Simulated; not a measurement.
Born–Oppenheimer molecular dynamics of BFH$_{7}$N (10 atoms, charge 0, multiplicity 1). It starts at the highest image of a converged band, a first-order saddle point between two minima.

All numbers below come from RKS PBE-D4/def2-SVP.

```json
{
  "ensemble": "NVE (velocity Verlet)",
  "time step": "0.5 fs",
  "steps asked": "200",
  "starting velocities drawn for": "300 K",
  "seed": "5284"
}
```

First frame:

```xyz
10
Properties=species:S:1:pos:R:3
B -0.648 -0.205 -0.563
H 0.244 0.609 -1.375
H -0.506 -1.284 -1.106
H -1.576 0.503 -0.922
H 1.054 0.211 0.778
N -0.286 -0.176 0.914
H 0.909 0.513 -0.841
F 1.967 0.477 0.281
H -0.301 -1.105 1.347
H -0.856 0.457 1.486
```

**Question.** What does the run give?

**Answer.** The run went to its last step.

| Quantity | Value |
| --- | --- |
| steps done | 200 |
| time covered | 100 fs |
| mean temperature over the second half | 471 K |
| spread of the potential energy over the second half | 5.7 meV per atom |
| mean potential energy of the second half above the start | -17.6 meV per atom |

The conserved energy stayed within 0.078 meV per atom of its start (net change 0.047 meV per atom), so the integration is sound. The system heated up, since it started high on the potential surface and ran downhill. A run of 0.1 ps of so small a system gives no equilibrium averages. The orbitals stay closed-shell, which can raise the energy where a bond breaks towards radicals; this wasn't checked here.

**Question.** What happens to the structure?

**Answer.** The step under study would form B1–N6, H5–F8, H2–H7 and break B1–H2, H5–N6, H7–F8. These pairs go: B1–N6 1.52 → 1.42 Å, H5–F8 1.07 → 0.94 Å, H2–H7 0.86 → 0.79 Å, B1–H2 1.45 → 5.59 Å, H5–N6 1.40 → 2.28 Å, H7–F8 1.54 → 3.79 Å. In the last frame they stand as after the step (other bonds may differ from the relaxed reactants and products). It ends as BH4N + FH + H2. Pairs count as bonded within 1.25 times the sum of covalent radii (0.12 Å more for H–H). The details hang on the random start.

**Question.** How do temperature and energy run in time?

**Answer.** 
```tsv
time (fs)	T (K)	potential energy less start (eV)	conserved less start (meV/atom)
0.0	300	0.000	0.00
3.0	229	0.074	0.04
6.0	119	0.188	0.06
9.0	67	0.241	0.04
12.0	62	0.247	0.08
15.0	129	0.177	0.03
18.0	184	0.121	0.04
21.0	230	0.073	0.04
24.0	224	0.079	0.03
27.0	196	0.108	0.06
30.0	212	0.092	0.05
33.0	230	0.073	0.03
36.0	221	0.083	0.07
39.0	263	0.039	0.05
42.0	332	-0.033	0.02
45.0	369	-0.070	0.07
48.0	438	-0.143	0.03
51.0	482	-0.188	0.03
54.0	508	-0.214	0.05
57.0	537	-0.245	0.04
60.0	546	-0.253	0.05
63.0	542	-0.249	0.05
66.0	531	-0.239	0.03
69.0	504	-0.210	0.06
72.0	505	-0.211	0.05
75.0	499	-0.206	0.04
78.0	474	-0.179	0.05
81.0	451	-0.156	0.04
84.0	411	-0.114	0.06
87.0	403	-0.106	0.05
90.0	401	-0.104	0.04
93.0	408	-0.111	0.05
96.0	402	-0.105	0.05
99.0	390	-0.092	0.05
```

The run took 75 s on 2 threads of AMD EPYC 9B45 (Zen 5), with other jobs on the host, peak memory 0.17 GiB.
